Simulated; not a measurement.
System: C6H13S, charge 0, multiplicity 2. It need not be the lowest isomer of its formula. SMILES: CSCCCC[CH2]
Coordinates optimised at B3LYP-D3(BJ)/def2-TZVP:
```xyz
20

C     -4.0683     0.6516    -0.4740
C     -2.7213     0.8813     0.1054
C     -1.6742    -0.1619    -0.3445
C     -0.2964     0.0909     0.2656
C      0.7340    -0.9378    -0.1841
S      2.3917    -0.7377     0.5393
C      2.9343     0.7802    -0.2898
H     -4.3346     1.0558    -1.4414
H     -4.7595    -0.0417    -0.0137
H     -2.3544     1.8742    -0.1744
H     -2.7722     0.8601     1.1990
H     -1.6052    -0.1505    -1.4364
H     -2.0237    -1.1612    -0.0680
H      0.0389     1.0946    -0.0099
H     -0.3625     0.0752     1.3567
H      0.8292    -0.9438    -1.2731
H      0.4231    -1.9409     0.1152
H      3.9679     0.9488     0.0091
H      2.3400     1.6424     0.0097
H      2.8968     0.6638    -1.3736
```
Charge 0, spin multiplicity 2.


Quantity: enthalpy of formation at 298 K (from the atomisation energy, B3LYP-D3(BJ)/def2-TZVP harmonic zero-point and thermal terms from the program, and the atoms' enthalpies of formation in the G2/97 table; no spin-orbit terms, and no core term in the frozen-core levels), in kJ/mol. Correlated levels leave the core frozen unless marked. UHF or UKS for open shells. Spin-orbit coupling is left out. Non-relativistic. The coupled-cluster limit lacks core correlation, which all-electron functionals hold. CBS marks a two-point X^-3 extrapolation of the correlation energy; Hartree-Fock from the larger set. The bracket is a focal-point correction in the basis named.

```csv
level,program,enthalpy of formation at 298 K (kJ/mol)
HF/6-31G*,unnamed code,1988.5
r2SCAN-D3(BJ)/def2-TZVPD,unnamed code + dftd3,53.2
PBE0-D3(BJ)/def2-TZVPD,unnamed code + dftd3,16.4
HSE06-D3(BJ)/def2-TZVPD,unnamed code + dftd3,18.7
LC-wPBE-D3(BJ)/def2-TZVPD,unnamed code + dftd3,55.5
B2GP-PLYP-D3(BJ)/def2-TZVPD,unnamed code + dftd3,178.1
MP2/6-31G*,unnamed code,691.3
SCS-MP2/6-31G,unnamed code,1149.5
SCS-MP2/cc-pV(T+d)Z,unnamed code,218.3
"RI-MP2/CBS(cc-pV(T+d)Z,cc-pV(Q+d)Z)+[CCSD(T)-MP2]/cc-pV(T+d)Z",unnamed code,87.3
```
